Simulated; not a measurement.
Born–Oppenheimer molecular dynamics of CH2O2 + HCN (or HNC) (8 atoms, charge 0, multiplicity 1). It starts from a relaxed structure.

Theory: RKS PBE0/STO-3G.

```yaml
ensemble: NVE (velocity Verlet)
time_step: 1 fs
steps_asked: 500
starting_velocities_drawn_for: 300 K
seed: 388424
```

Frames 10 fs apart, positions in Å.

Velocities at 250.0 fs (Å/ps):

```
C -0.69 -0.90 0.26
N -0.36 0.08 -5.97
H -3.38 6.91 0.86
O -0.51 -0.34 1.81
C -1.82 -1.04 3.32
O 1.97 0.94 -0.76
H -5.97 -1.17 11.21
H 21.27 6.71 11.53
```

```xyz
8
Properties=species:S:1:pos:R:3 time_fs=250.0 energy_less_start_eV=0.147 T=114
C -0.071 0.031 -2.366
N 0.041 -0.217 -3.546
H -0.248 0.318 -1.315
O 0.025 -0.181 2.468
C 0.157 -0.193 1.095
O -0.201 0.682 0.278
H -0.549 0.640 2.669
H 0.790 -1.078 0.835
8
Properties=species:S:1:pos:R:3 time_fs=260.0 energy_less_start_eV=0.114 T=156
C -0.086 0.023 -2.413
N 0.035 -0.211 -3.558
H -0.080 0.276 -1.356
O 0.007 -0.178 2.495
C 0.186 -0.196 1.101
O -0.199 0.684 0.290
H -0.585 0.640 2.689
H 0.834 -1.080 0.873
8
Properties=species:S:1:pos:R:3 time_fs=270.0 energy_less_start_eV=0.105 T=167
C -0.076 0.030 -2.425
N 0.022 -0.212 -3.591
H -0.082 0.247 -1.342
O -0.022 -0.170 2.493
C 0.249 -0.187 1.125
O -0.208 0.668 0.322
H -0.578 0.694 2.560
H 0.743 -1.139 0.814
8
Properties=species:S:1:pos:R:3 time_fs=280.0 energy_less_start_eV=0.165 T=90
C -0.045 0.035 -2.424
N 0.000 -0.211 -3.609
H -0.228 0.318 -1.368
O -0.041 -0.150 2.476
C 0.258 -0.207 1.125
O -0.201 0.648 0.349
H -0.540 0.737 2.571
H 0.900 -1.107 0.941
8
Properties=species:S:1:pos:R:3 time_fs=290.0 energy_less_start_eV=0.113 T=156
C -0.049 0.053 -2.441
N -0.012 -0.207 -3.590
H 0.013 0.282 -1.369
O -0.043 -0.137 2.496
C 0.245 -0.225 1.139
O -0.193 0.631 0.319
H -0.613 0.707 2.514
H 0.995 -1.027 0.915
8
Properties=species:S:1:pos:R:3 time_fs=300.0 energy_less_start_eV=0.067 T=214
C -0.028 0.074 -2.426
N -0.032 -0.204 -3.579
H -0.005 0.287 -1.335
O -0.042 -0.128 2.512
C 0.253 -0.192 1.140
O -0.181 0.591 0.274
H -0.753 0.599 2.563
H 0.873 -1.109 0.955
8
Properties=species:S:1:pos:R:3 time_fs=310.0 energy_less_start_eV=0.146 T=114
C 0.004 0.087 -2.400
N -0.053 -0.198 -3.570
H -0.134 0.335 -1.316
O -0.048 -0.117 2.502
C 0.252 -0.192 1.152
O -0.175 0.559 0.239
H -0.746 0.620 2.611
H 0.919 -1.089 1.026
8
Properties=species:S:1:pos:R:3 time_fs=320.0 energy_less_start_eV=0.132 T=131
C -0.004 0.093 -2.400
N -0.059 -0.186 -3.547
H 0.137 0.271 -1.317
O -0.064 -0.100 2.494
C 0.257 -0.221 1.138
O -0.184 0.538 0.248
H -0.640 0.753 2.478
H 1.061 -0.988 0.983
8
Properties=species:S:1:pos:R:3 time_fs=330.0 energy_less_start_eV=0.072 T=208
C 0.021 0.084 -2.393
N -0.072 -0.172 -3.542
H 0.015 0.303 -1.288
O -0.076 -0.074 2.464
C 0.303 -0.235 1.134
O -0.200 0.523 0.271
H -0.667 0.767 2.428
H 0.996 -1.113 1.022
8
Properties=species:S:1:pos:R:3 time_fs=340.0 energy_less_start_eV=0.154 T=104
C 0.036 0.073 -2.377
N -0.078 -0.158 -3.548
H -0.100 0.290 -1.266
O -0.067 -0.059 2.453
C 0.300 -0.233 1.145
O -0.198 0.509 0.271
H -0.744 0.703 2.349
H 0.931 -1.150 0.998
8
Properties=species:S:1:pos:R:3 time_fs=350.0 energy_less_start_eV=0.154 T=104
C 0.003 0.058 -2.378
N -0.064 -0.141 -3.544
H 0.180 0.197 -1.280
O -0.056 -0.052 2.487
C 0.261 -0.252 1.126
O -0.194 0.511 0.243
H -0.742 0.700 2.437
H 1.059 -1.038 1.015
8
Properties=species:S:1:pos:R:3 time_fs=360.0 energy_less_start_eV=0.092 T=183
C 0.012 0.030 -2.386
N -0.059 -0.123 -3.553
H -0.044 0.244 -1.272
O -0.042 -0.067 2.495
C 0.242 -0.216 1.156
O -0.188 0.502 0.219
H -0.696 0.710 2.530
H 1.001 -1.043 1.050
```

Of the whole run (500 fs, mean temperature of the second half 145 K): The conserved energy stayed within 0.41 meV per atom of its start (net change 0.26 meV per atom), so the integration is sound. The temperature averaged 0.48 of the 300 K drawn at the start: a run that starts near a minimum puts about half its kinetic energy into the potential. A run of 0.5 ps of so small a system gives no equilibrium averages. Limits of this set-up: minimal basis.

The run took 4.6 min on 1 CPU thread of a shared host.
